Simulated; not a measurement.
Input (CCSD(T)/cc-pVTZ):

Input:
```yaml
crystal:
  periodic: [false, false, false]
  atoms:
    - {symbol: O, position_ang: [-0.12772971, -0.12310551, 1.32424015]}
    - {symbol: C, position_ang: [-0.00559836, -0.01303083, 0.05921981]}
    - {symbol: C, position_ang: [0.07681222, 1.30130937, -0.59224654]}
    - {symbol: C, position_ang: [0.05130217, -1.27018044, -0.69032725]}
    - {symbol: H, position_ang: [-0.25717763, 2.12014548, 0.04404421]}
    - {symbol: H, position_ang: [0.28337974, -2.11713039, -0.04931489]}
    - {symbol: H, position_ang: [-0.47151742, 1.29428595, -1.53586417]}
    - {symbol: H, position_ang: [1.13164237, 1.46417555, -0.85506132]}
    - {symbol: H, position_ang: [0.74230290, -1.18907807, -1.53062019]}
    - {symbol: H, position_ang: [-0.94637008, -1.42304853, -1.12830401]}
    - {symbol: H, position_ang: [-0.19551848, 0.72690564, 1.80132319]}
basis:
  gaussian:
    orbitals: cc-pVTZ
total_charge: 1
magnetization: {spin_polarized: false}
correlation: {method: ccsd_t, electrons: outside_noble_gas}
```

Output:

```
Functional definition: HF
integrals: 1.06 GiB planned
1241 factors; integrals over basis functions are off by at most 1.1e-3 eV
mean field: 0.82 GiB planned
mean field evaluation 1: about -5229.6805 eV, gradient 4.8e1 eV
mean field evaluation 2: about -5229.6811 eV, gradient 4.8e1 eV
mean field evaluation 4: about -5234.4983 eV, gradient 4.7e0 eV
mean field evaluation 8: about -5234.5672 eV, gradient 2.9e-1 eV
mean field evaluation 16: about -5234.5599 eV, gradient 1.7e0 eV
mean field -5234.56771461 eV, -192.3668153945 hartree, gradient 3.1e-6 eV, S^2 0.000000; 0 other end points of the search recorded, 0 dependent functions left out
4 core orbitals not correlated
reference -5234.56771461 eV, -192.3668153945 hartree; 12, 12 occupied and 202, 202 virtual orbitals, 1241 factors
second order -19.79711765 eV of doubles, -0.00000000 eV of singles
coupled cluster: 3.43 GiB planned
cycle   1  -20.19278905 eV  change   -4.0e-1 eV  update   9.8e-2
cycle   2  -20.66803579 eV  change   -4.8e-1 eV  update   2.8e-2
cycle   3  -20.78581158 eV  change   -1.2e-1 eV  update   1.7e-2
cycle   4  -20.77451866 eV  change    1.1e-2 eV  update   5.1e-3
cycle   5  -20.77314639 eV  change    1.4e-3 eV  update   2.3e-3
cycle   6  -20.77378512 eV  change   -6.4e-4 eV  update   6.5e-4
cycle   7  -20.77344102 eV  change    3.4e-4 eV  update   2.8e-4
cycle   8  -20.77349128 eV  change   -5.0e-5 eV  update   9.9e-5
cycle   9  -20.77352819 eV  change   -3.7e-5 eV  update   3.4e-5
cycle  10  -20.77351965 eV  change    8.5e-6 eV  update   9.6e-6
perturbative correction -0.81098788 eV, -0.0298032550 hartree
Total energy: -5256.15222215 eV, -193.1600314159 hartree
```

It need not be the lowest isomer of its formula.
